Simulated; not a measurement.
Two isomers of C3H4FNO: A = `N#CCOCF`, B = `N#CC(F)CO`.

Computed with an electronic-structure code on PBE0-D4/def2-TZVP structures; ΔE is electronic, products minus reactants. CCSD(T)/CBS adds triple-zeta CCSD(T) − MP2 to the extrapolated MP2 energy (def2 sets, frozen cores). DFT in def2-TZVPP. B3LYP here is the variant with VWN-RPA as its local correlation; programs differ in this. One conformer a species, not always the lowest.

Q: Which isomer does CCSD(T)/CBS put lower? Give the gap. (Estimate.)

A: The calculation gave: B, by 18.7 kJ/mol.

Q: Give E(B) − E(A) in kJ/mol with B3LYP, B2PLYP, HF/def2-TZVPP, CCSD/def2-TZVPP, ωB97M-V, MP2/def2-TZVPP, CCSD(T)/def2-TZVPP. (Best estimate.)

A: The calculation gave: B3LYP -11.2, B2PLYP -13.4, HF/def2-TZVPP -6.8, CCSD/def2-TZVPP -15.6, ωB97M-V -16.5, MP2/def2-TZVPP -18.7, CCSD(T)/def2-TZVPP -16.0. None reverses the order clearly.

Largest T1 diagnostic: 0.013.

In def2-TZVPP, CCSD(T) changes the Hartree–Fock value by −9.3 kJ/mol (the triples alone add −0.4 kJ/mol) and MP2 changes it by −12.0 kJ/mol.

Wall-clock times of runs on species here (10 atoms): PBE0-D4/def2-TZVPP single point (2 runs), 2 to 2.1 s each; CCSD(T)/def2-TZVPP single point (2 runs), 2.5 to 3.1 min each. They ran on 4 threads of Arm Neoverse V2. The hosts were shared with other jobs. The program was a development build.
